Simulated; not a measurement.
`C=COCCC` + H₂O → `C=COCCO` + CH₄  (formal hydrolysis of a C–C bond)

Program: an electronic-structure code. Geometries: PBE0-D4/def2-TZVP. ΔE: electronic, gas phase. CCSD(T)/CBS is the MP2 limit (def2-TZVPP, def2-QZVPP) plus CCSD(T) − MP2 in def2-TZVPP, frozen cores. This one scheme is used for every species. DFT in def2-TZVPP. Each species was taken in one conformer, which may not be the lowest.

Is it downhill or uphill in electronic energy at CCSD(T)/CBS, and by how much? (Estimate.)

The calculation gave: Uphill: ΔE = +37.5 kJ/mol.

What do these levels give: ωB97X-V, ωB97M-V, B2PLYP, PBE0, CCSD/def2-TZVPP, CCSD/CBS(def2)? (An estimate is asked.)

Computed: ωB97X-V 27.3, ωB97M-V 29.3, B2PLYP 28.1, PBE0 29.9, CCSD/def2-TZVPP 32.8, CCSD/CBS(def2) 37.3 kJ/mol.

Largest T1 diagnostic among the species: 0.012.

In def2-TZVPP, CCSD(T) changes the Hartree–Fock value by +9.8 kJ/mol (the triples alone add +0.2 kJ/mol) and MP2 changes it by +15.3 kJ/mol. From PBE to PBE0 (25 % exact exchange), in def2-TZVPP and without D4, ΔE moves by +3.2 kJ/mol.

Wall-clock times of runs on species here: MP2/def2-QZVPP single point (2 runs), 3.6 to 9 s each. They ran on one NVIDIA H100 GPU, with 2 threads of AMD EPYC 7R13. Shared hosts and GPUs; development build.
